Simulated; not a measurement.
in.yaml

```yaml
crystal:
  periodic: [false, false, false]
  atoms:
    - {symbol: Al, position_ang: [0.000000, -0.067180, 1.911967]}
    - {symbol: Mg, position_ang: [0.000000, 0.013037, -2.173245]}
    - {symbol: H, position_ang: [0.000000, 1.483985, 1.223189]}
basis:
  gaussian: {orbitals: 6-31G}
correlation: {method: fic_mrcisd_q, electrons: outside_noble_gas, active_space: {window: {electrons: 2, orbitals: 2}}}
```

```sh
$ dft run in.yaml --threads 1 --pin off --events-out ev --progress --plain --max-ram 2393MiB
```

(1) Roughly how long does this take on 1 thread of Intel Xeon Platinum 8488C, shared host, and how much host memory?

```
302 factors; integrals over basis functions are off by at most 1.5e-4 eV
mean field evaluation 1: about -12027.7882 eV, gradient 5.3e0 eV
mean field evaluation 2: about -12027.7888 eV, gradient 5.3e0 eV
mean field evaluation 4: about -12028.0149 eV, gradient 3.2e-1 eV
mean field evaluation 8: about -12028.0159 eV, gradient 1.3e-4 eV
mean field evaluation 16: about -12020.8152 eV, gradient 1.1e-1 eV
mean field evaluation 32: about -12020.3239 eV, gradient 4.0e0 eV
mean field -12028.01592260 eV, -442.0214322735 hartree, gradient 1.7e-6 eV, S^2 0.000000; 4 other end points of the search recorded, 0 dependent functions left out; unrestricted orbitals would lower it
reference -12028.01592260 eV, -442.0214322735 hartree; 13, 13 occupied and 15, 15 virtual orbitals, 302 factors
state -12028.43342680 eV, -442.0367752700 hartree
contracted CI cycle   1: correlation 0.00000000 eV, 0.0000000000 hartree, residual 5.35e0 eV
contracted CI cycle   2: correlation -1.56783659 eV, -0.0576169321 hartree, residual 1.56e0 eV
contracted CI cycle   3: correlation -1.64739280 eV, -0.0605405688 hartree, residual 6.96e-1 eV
contracted CI cycle   4: correlation -1.66062407 eV, -0.0610268088 hartree, residual 2.72e-1 eV
contracted CI cycle   5: correlation -1.66335903 eV, -0.0611273169 hartree, residual 1.24e-1 eV
contracted CI cycle   6: correlation -1.66392528 eV, -0.0611481262 hartree, residual 4.58e-2 eV
contracted CI cycle   7: correlation -1.66399326 eV, -0.0611506245 hartree, residual 1.93e-2 eV
contracted CI cycle   8: correlation -1.66400481 eV, -0.0611510490 hartree, residual 8.89e-3 eV
contracted CI cycle   9: correlation -1.66400742 eV, -0.0611511447 hartree, residual 4.00e-3 eV
contracted CI cycle  10: correlation -1.66400790 eV, -0.0611511624 hartree, residual 1.81e-3 eV
contracted CI cycle  11: correlation -1.66400801 eV, -0.0611511664 hartree, residual 9.26e-4 eV
contracted CI cycle  12: correlation -1.66400804 eV, -0.0611511676 hartree, residual 4.82e-4 eV
state -12028.43342680 eV, -442.0367752700 hartree; corrected -12030.29707897 eV, -442.1052632241 hartree
state -12028.35183668 eV, -442.0337768883 hartree
contracted CI cycle   1: correlation 0.00000000 eV, 0.0000000000 hartree, residual 6.35e0 eV
contracted CI cycle   2: correlation -1.59853550 eV, -0.0587450963 hartree, residual 1.56e0 eV
contracted CI cycle   3: correlation -1.70805275 eV, -0.0627697807 hartree, residual 4.87e-1 eV
contracted CI cycle   4: correlation -1.71700444 eV, -0.0630987495 hartree, residual 1.67e-1 eV
contracted CI cycle   5: correlation -1.71800777 eV, -0.0631356210 hartree, residual 5.15e-2 eV
contracted CI cycle   6: correlation -1.71811358 eV, -0.0631395097 hartree, residual 1.62e-2 eV
contracted CI cycle   7: correlation -1.71812321 eV, -0.0631398635 hartree, residual 5.63e-3 eV
contracted CI cycle   8: correlation -1.71812439 eV, -0.0631399067 hartree, residual 1.65e-3 eV
contracted CI cycle   9: correlation -1.71812449 eV, -0.0631399105 hartree, residual 6.59e-4 eV
state -12028.35183668 eV, -442.0337768883 hartree; corrected -12030.24995590 eV, -442.1035314829 hartree
state -12028.43342680 eV, -442.0367752700 hartree; corrected -12030.29707897 eV, -442.1052632241 hartree
Total energy: -12030.29707897 eV, -442.1052632241 hartree
```

Natural occupations: 1.9715 0.0285.

For the same geometry and basis full CI lies 85.5 meV higher.

Results:

(1) 0.97 s wall and 0.16 GiB.
